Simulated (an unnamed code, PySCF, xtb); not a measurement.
Breaking the C1–H3 bond in CHN (SMILES C#N) (multiplicity 1 held, fragments rigid). Energies count from the point at 1.067 Å.
Geometry at that point (charge 0, multiplicity 1):
```xyz
3

C      0.000     0.000    -0.497
N      0.000     0.000     0.649
H      0.000     0.000    -1.564
```

R- and RO- levels are restricted; in cc, def2 and unpolarised 6-31G sets they are followed outwards from rest. U- levels take the lowest unrestricted solution at each point, which mixes spins at long bonds. Left out are points that failed, MP2 points that dive below the minimum, coupled-cluster points behind a jump of the amplitudes or a sharp parting from full CI or MRCI, small-basis points behind a change of solution, and semi-empirical points at long bonds. Curves can end on different states.

Correlated levels freeze the cores. Rows in 6-31G* carry no dispersion term and start afresh at each structure (6-31G* with six Cartesian d functions).

Programs: unnamed code (Gaussian orbitals); PySCF for 6-31G* rows; xtb for the GFN methods.  The GFN methods have no spin term and hold the electronic entropy of 300 K.

Energies in kJ/mol.

```csv
R (Å),GFN2-xTB,R-HF/6-31G*,U-B3LYP/6-31G*,R-SCS-MP2/cc-pVTZ,U-CCSD/cc-pVTZ,U-CCSD(T)/cc-pVTZ
0.853,120,136,141,131,132,133
0.960,21,25,29,25,26,26
1.067,0,0,0,0,0,0
1.173,18,23,17,19,19,18
1.280,54,71,58,62,60,59
1.440,122,165,140,145,142,139
1.600,192,265,226,235,229,223
1.867,298,422,358,371,369,358
2.133,383,558,454,481,470,460
2.454,457,691,511,575,529,526
2.880,515,823,540,643,549,548
3.414,left out,933,552,659,553,553
```

Doubts at one or more of the structures used: a restricted determinant that unrestricted orbitals would lower (R-HF/6-31G*, R-SCS-MP2/cc-pVTZ); a spin-contaminated determinant (U-B3LYP/6-31G*, U-CCSD/cc-pVTZ, U-CCSD(T)/cc-pVTZ); T1 above 0.05 (U-CCSD/cc-pVTZ, U-CCSD(T)/cc-pVTZ); the program's own flag: large difference (U-CCSD/cc-pVTZ, U-CCSD(T)/cc-pVTZ).

The unnamed code is a first-principles code.
